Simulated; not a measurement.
in.yaml

```yaml
crystal:
  periodic: [false, false, false]
  atoms:
    - {symbol: N, position_ang: [0.000000, 0.000000, -0.482033]}
    - {symbol: Li, position_ang: [0.000000, 0.000000, -2.591933]}
    - {symbol: H, position_ang: [0.000000, 0.000000, 3.073967]}
basis:
  gaussian: {orbitals: 6-31G}
magnetization: {spin_polarized: false, initial_magnetization: 3}
correlation: {method: ccsdtq, electrons: outside_noble_gas}
```

```sh
$ dft run in.yaml --threads 1 --pin off --events-out ev --progress --plain --max-ram 2393MiB
```

Output:

```
430 factors; integrals over basis functions are off by at most 2.3e-7 eV
mean field evaluation 1: about -1694.3154 eV, gradient 1.3e1 eV
mean field evaluation 2: about -1694.3267 eV, gradient 1.3e1 eV
mean field evaluation 4: about -1694.7855 eV, gradient 8.0e0 eV
mean field evaluation 8: about -1695.0780 eV, gradient 1.1e0 eV
mean field evaluation 16: about -1694.3154 eV, gradient 1.3e1 eV
mean field evaluation 32: about -1694.4683 eV, gradient 4.7e-1 eV
mean field evaluation 64: about -1694.3378 eV, gradient 2.0e0 eV
mean field evaluation 96: about -1691.2956 eV, gradient 7.6e-2 eV
mean field evaluation 128: about -1694.4129 eV, gradient 7.3e-2 eV
mean field evaluation 160: about -1691.9177 eV, gradient 2.4e0 eV
...
mean field -1695.09042280 eV, -62.2934240644 hartree, gradient 2.1e-6 eV, S^2 3.750000; 9 other end points of the search recorded, 0 dependent functions left out
...
determinant -1695.09042280 eV, -62.2934240644 hartree, with singles and doubles -1697.23951838 eV, -62.3724018703 hartree
determinant -1694.41306564 eV, -62.2685316478 hartree, with singles and doubles -1696.59289591 eV, -62.3486389329 hartree
determinant -1691.99471932 eV, -62.1796590598 hartree, with singles and doubles -1695.11795762 eV, -62.2944359502 hartree
determinant -1691.72645657 eV, -62.1698005857 hartree, with singles and doubles -1693.44667872 eV, -62.2330175837 hartree
determinant -1693.72508170 eV, -62.2432487045 hartree, with singles and doubles -1697.22140385 eV, -62.3717361736 hartree
determinant -1693.72508170 eV, -62.2432487045 hartree, with singles and doubles -1697.22959149 eV, -62.3720370639 hartree
determinant -1695.09042280 eV, -62.2934240644 hartree, with singles and doubles -1697.25124936 eV, -62.3728329757 hartree
unrestricted determinant -1695.46462342 eV, -62.3071756835 hartree, S^2 4.5363
2 core orbitals not correlated: weight in the atoms' cores, before any rotation towards them, 1.000 or more for the frozen orbitals, at most 0.000 for the correlated occupied ones
reference -1695.09042280 eV, -62.2934240644 hartree; 5, 2 occupied and 13, 16 virtual orbitals, 430 factors
second order -1.70713382 eV of doubles, -0.03344269 eV of singles
...
cycle  36  -2.22691261 eV  change    1.0e-7 eV  update   5.0e-6
cycle  37  -2.22691321 eV  change   -6.0e-7 eV  update   2.7e-6
cycle  38  -2.22691337 eV  change   -1.5e-7 eV  update   3.4e-6
cycle  39  -2.22691360 eV  change   -2.3e-7 eV  update   1.5e-6
cycle  40  -2.22691411 eV  change   -5.1e-7 eV  update   1.6e-6
cycle  41  -2.22691421 eV  change   -1.0e-7 eV  update   1.1e-6
cycle  42  -2.22691462 eV  change   -4.1e-7 eV  update   1.6e-6
cycle   1  -2.22691466 eV  update   1.2e-6
cycle   2  -2.22691465 eV  change    1.6e-8 eV  update   1.6e-6
cycle   3  -2.22691467 eV  change   -2.0e-8 eV  update   2.7e-7
Total energy: -1697.31733747 eV, -62.3752616690 hartree
```

The T1 diagnostic is 0.067.

For the same geometry and basis full CI lies 0.2 meV higher.

Ran on 1 thread of Arm Neoverse V2, shared host: 25 s wall, 0.17 GiB peak host memory.
